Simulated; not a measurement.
A nudged elastic band was laid between two geometries of CH₆Si (8 atoms, charge 0, multiplicity 1).

All numbers below come from RKS PBE-D4/def2-SVP.

```json
{
  "movable images": "5",
  "climbing image": "yes",
  "spring": "5.0 eV/Å²",
  "optimiser": "quadratic models (default)",
  "start path": "through a guess of the saddle point",
  "force threshold": "0.05 eV/Å",
  "iteration limit": "60",
  "end points": "relaxed"
}
```

Image 0:

```xyz
8
Properties=species:S:1:pos:R:3
Si 0.380 0.011 0.046
C 0.873 -0.013 1.871
H -0.019 -0.127 2.519
H 1.562 -0.855 2.081
H 1.385 0.930 2.152
H 1.594 0.165 -0.833
H -0.555 1.157 -0.240
H -0.316 -1.269 -0.336
```

Image 6:

```xyz
8
Properties=species:S:1:pos:R:3
Si 0.183 0.020 -0.870
C 1.201 0.017 1.751
H 0.128 -0.156 1.935
H 1.802 -0.820 2.150
H 1.518 0.986 2.176
H 1.463 0.065 0.643
H -0.764 1.053 -0.221
H -0.630 -1.165 -0.302
```

Which bonds break or form, and what moves?

Bonds broken: Si1–C2, Si1–H6. Bonds formed: C2–H6. CH6Si becomes CH4 + H2Si.

What energy profile does the band end with?

It converged. The highest image is number 4 of 0 to 6, 64.4 kcal/mol above the first end and 15.0 kcal/mol above the last; the last end lies 49.4 kcal/mol above the first. Neighbouring images differ by up to 1.4 eV, so the band resolves the path poorly. A vibrational analysis at the climbing image gives one clearly imaginary mode, 1111i cm⁻¹: a first-order saddle point. The orbitals stay closed-shell, which can raise the energy where a bond breaks towards radicals; this wasn't checked here.

| image | path coordinate (Å) | energy (kcal/mol) | Si1–C2 (Å) | Si1–H6 (Å) | C2–H6 (Å) |
| --- | --- | --- | --- | --- | --- |
| 0 | 0.00 | 0.0 | 1.89 | 1.51 | 2.80 |
| 1 | 0.44 | 1.2 | 1.88 | 1.50 | 2.66 |
| 2 | 0.87 | 13.7 | 1.88 | 1.48 | 2.28 |
| 3 | 1.31 | 45.3 | 2.03 | 1.46 | 1.89 |
| 4 | 1.75 | 64.4 | 2.30 | 1.53 | 1.54 |
| 5 | 2.24 | 51.6 | 2.58 | 1.78 | 1.18 |
| 6 | 2.74 | 49.4 | 2.81 | 1.98 | 1.14 |

What is the geometry of the highest image?


```xyz
8
Properties=species:S:1:pos:R:3
Si 0.270 0.011 -0.487
C 1.005 -0.002 1.689
H 0.064 -0.329 2.161
H 1.819 -0.700 1.964
H 1.263 1.033 1.970
H 1.599 -0.042 0.270
H -0.536 1.230 -0.113
H -0.581 -1.201 -0.192
```

Time of the run: 43 s on 1 thread of Arm Neoverse V1 (shared host), peak memory 0.11 GiB.
